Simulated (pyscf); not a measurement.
`[F][W]([F])([F])([F])([F])[SeH]` + `[FH]` -> `[SeH2]` + `[F][W]([F])([F])([F])([F])[F]`, a four-centre exchange (singlet surface; Se–W, F–H broken, H–Se, F–W formed). Structures and frequencies: ωB97X-D3(BJ)/def2-SVP in PySCF. Energies in kcal/mol from the separated reactants.

GFN2-xTB: tblite. 

**Question.** Quick GFN2-xTB single points give ΔE‡ = -15.0 kcal/mol and ΔE = +15.0 kcal/mol. What does ωB97M-D3(BJ)/def2-TZVP give, and how far is the quick result from it?

**Answer.** ωB97M-D3(BJ)/def2-TZVP gives ΔE‡ = 10.5 kcal/mol and ΔE = -21.1 kcal/mol. GFN2-xTB lies 25.4 kcal/mol under it in the barrier and 36.1 kcal/mol over it in the reaction energy, so on this step it does not hold to within 3.0 kcal/mol. At GFN2-xTB the saddle geometry lies under both the separated reactants and the separated products, so its ΔE‡ is no barrier from either. ωB97M-D3(BJ)/def2-TZVP has limits of its own. On the product side the descent ends in an adduct with a Se–W contact, 6.0 kcal/mol over the separated species and 19.8 kcal/mol under the saddle at ωB97X-D3(BJ)/def2-TZVP. What is counted as broken (Se–W) persists as a longer contact in the product adduct; parting that adduct is a step of its own. At ωB97X-D3(BJ)/def2-TZVP the barrier from the zero used here is 12.8 kcal/mol. One saddle was located; it need not be the lowest between these sides. In the def2 sets elements up to Kr have no core potential. In the def2 sets elements past Kr carry core potentials, without spin-orbit coupling.
